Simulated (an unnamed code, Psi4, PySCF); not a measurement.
CH4 (SMILES C) and CH4 (SMILES C) are pulled apart as rigid monomers along the line of their centres of mass, from the B3LYP-D3(BJ)/def2-TZVP minimum. Starting geometry (charge 0, multiplicity 1):
```xyz
10

C      0.0422    -0.1121     0.0652
H     -0.0644    -1.0933     0.5255
H      0.0789    -0.2194    -1.0181
H     -0.8074     0.5108     0.3411
H      0.9616     0.3540     0.4163
C     -0.0422     0.1121     3.7348
H     -0.2585     1.0755     3.2756
H     -0.7935    -0.6128     3.4249
H      0.9419    -0.2279     3.4157
H     -0.0587     0.2130     4.8192
```

Interaction energies with rigid monomers; basis-set methods are counterpoise corrected unless marked otherwise.

Correlated levels freeze the cores.

Programs: unnamed code; Psi4 for SAPT; PySCF for the dispersion terms.

| C1···C6 (Å) | r2SCAN-D4/def2-TZVPPD (kcal/mol) | B3LYP-D4/def2-TZVPPD (kcal/mol) | wB97X-V/def2-TZVPPD (kcal/mol) | wB97M-V/def2-TZVPPD (kcal/mol) | SAPT0/jun-cc-pV(D+d)Z (kcal/mol) |
|---|---|---|---|---|---|
| 3.31 | -0.09 | 0.09 | -0.09 | -0.07 | 0.43 |
| 3.68 | -0.48 | -0.40 | ? | -0.43 | -0.15 |
| 4.23 | -0.33 | -0.27 | -0.33 | -0.30 | -0.17 |
| 5.15 | -0.11 | -0.08 | -0.10 | -0.12 | -0.06 |
| 6.62 | ? | -0.02 | -0.02 | -0.02 | -0.01 |

### Question
Complete the blanks.

### Answer

- 6.62, r2SCAN-D4/def2-TZVPPD (kcal/mol): -0.02
- 3.68, wB97X-V/def2-TZVPPD (kcal/mol): -0.51
